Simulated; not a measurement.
**[CHO2]− (formate(1-)): BCCD(T)/cc-pVTZ**

What is the energy change on altering one bond length of [CHO2]− (formate(1-)) at BCCD(T)/cc-pVTZ? 

Program for the calculation: unnamed code.

## Step 1: The structure to begin with

The species is [CHO2]− (4 atoms), meant as a singlet with charge -1. As SMILES, `O=C[O-]`. The shape is that of a PBE0-D4/def2-TZVPD optimisation.

Bond lengths: O1–C2 1.246 Å, C2–O3 1.246 Å, C2–H4 1.139 Å. Angles: O1–C2–O3 130.4°, O1–C2–H4 114.8°, O3–C2–H4 114.8°.

## Step 2: A single-point energy at BCCD(T)/cc-pVTZ

Input file molecule.yaml:

```yaml
crystal:
  periodic: [false, false, false]
  atoms:
    - {symbol: O, position_ang: [-1.183780, 0.021190, 0.418310]}
    - {symbol: C, position_ang: [-0.008510, -0.020630, 0.007780]}
    - {symbol: O, position_ang: [0.790720, -0.973690, -0.058790]}
    - {symbol: H, position_ang: [0.401570, 0.973130, -0.367300]}
basis:
  gaussian:
    orbitals: cc-pVTZ
accuracy: high
correlation:
  method: bccd_t
  frozen_orbitals: {C: 1, H: 0, O: 1}
total_charge: -1
scf:
  omitted_lower_state_checks: [cluster_reference, increment]
```

Command:

```bash
$ dft run molecule.yaml --threads 1 --pin off --max-ram 3480MiB --events-out events.jsonl --progress --plain --runs-dir runs
```

What it wrote, shortened:

```text
Warning: RAYON_NUM_THREADS=1 ignored (pool sized by the plan → 1); use --threads N
Functional definition: HF
  name "HF"
[...]
1745 factors; integrals over basis functions are off by at most 3.1e-9 eV
[...]
mean field -5122.91740160 eV, -188.2637420706 hartree, gradient 1.1e-8 eV, S^2 0.000000; 0 other end points of the search recorded, 0 dependent functions left out
3 core orbitals not correlated: weight in the atoms' cores, before any rotation towards them, 1.000 or more for the frozen orbitals, at most 0.000 for the correlated occupied ones
reference -5122.91740160 eV, -188.2637420706 hartree; 9, 9 occupied and 92, 92 virtual orbitals, 1745 factors
second order -17.32331601 eV of doubles, -0.00000000 eV of singles
cycle   1  -16.70226399 eV  change    6.2e-1 eV  update   1.1e-1
[...]
cycle  21  -17.23599328 eV  change    2.1e-9 eV  update   1.2e-9
perturbative correction -0.81520067 eV, -0.0299580721 hartree
Total energy: -5140.96859555 eV, -188.9271112126 hartree
Checks for a lower state left out: cluster_reference, increment
```

Run time: 27 s. Hardware: 1 thread of Arm Neoverse V2, shared host; peak memory 1 GiB.

## Step 3: The distorted shape

Input file in.yaml:

```yaml
crystal:
  periodic: [false, false, false]
  atoms:
    - symbol: O
      position_ang: [-1.360117, 0.027465, 0.479906]
    - symbol: C
      position_ang: [-0.008510, -0.020630, 0.007780]
    - symbol: O
      position_ang: [0.790720, -0.973690, -0.058790]
    - symbol: H
      position_ang: [0.401570, 0.973130, -0.367300]
basis:
  gaussian: {orbitals: cc-pVTZ}
total_charge: -1
correlation: {method: bccd_t, frozen_orbitals: {C: 1, H: 0, O: 1}}
accuracy: high
scf: {omitted_lower_state_checks: [cluster_reference, increment]}
```

Command:

```bash
$ dft run in.yaml --threads 1 --pin off --max-ram 3480MiB --events-out events.jsonl --progress --plain --runs-dir runs
```

What it wrote, shortened:

```text
Warning: RAYON_NUM_THREADS=1 ignored (pool sized by the plan → 1); use --threads N
Functional definition: HF
  name "HF"
[...]
1743 factors; integrals over basis functions are off by at most 3.4e-9 eV
[...]
mean field -5121.85214081 eV, -188.2245944588 hartree, gradient 3.1e-8 eV, S^2 0.000000; 0 other end points of the search recorded, 0 dependent functions left out
3 core orbitals not correlated: weight in the atoms' cores, before any rotation towards them, 1.000 or more for the frozen orbitals, at most 0.000 for the correlated occupied ones
reference -5121.85214081 eV, -188.2245944588 hartree; 9, 9 occupied and 92, 92 virtual orbitals, 1743 factors
second order -17.67352199 eV of doubles, -0.00000000 eV of singles
cycle   1  -16.85697413 eV  change    8.2e-1 eV  update   1.3e-1
[...]
cycle  23  -17.50418440 eV  change  -1.7e-10 eV  update   1.5e-9
perturbative correction -0.92106896 eV, -0.0338486600 hartree
Total energy: -5140.27739417 eV, -188.9017100306 hartree
Checks for a lower state left out: cluster_reference, increment
```

It took 28 s on 1 thread of Arm Neoverse V2, shared host; peak memory 1 GiB.

## Step 4: Outcome

At BCCD(T)/cc-pVTZ, 3 core orbitals frozen:

| quantity | value |
| --- | --- |
| first shape: total energy | -188.92711 Eh |
| first shape: correlation energy (3 core orbitals frozen) | -663.4 mEh |
| first shape: (T) correction | -29.96 mEh |
| distorted shape: total energy | -188.90171 Eh |
| distorted shape: correlation energy (3 core orbitals frozen) | -677.1 mEh |
| distorted shape: (T) correction | -33.85 mEh |
| energy change with the O1–C2 bond stretched from 1.246 to 1.433 Å | 0.691 eV |

In words: With the O1–C2 bond stretched from 1.246 to 1.433 Å the energy rises by 0.69 eV (66.7 kJ/mol). The first shape isn't relaxed at this level, so the change isn't measured from a minimum. The triples (first shape) make up 4.5 % of the correlation energy. The triples (distorted shape) make up 5.0 % of the correlation energy.
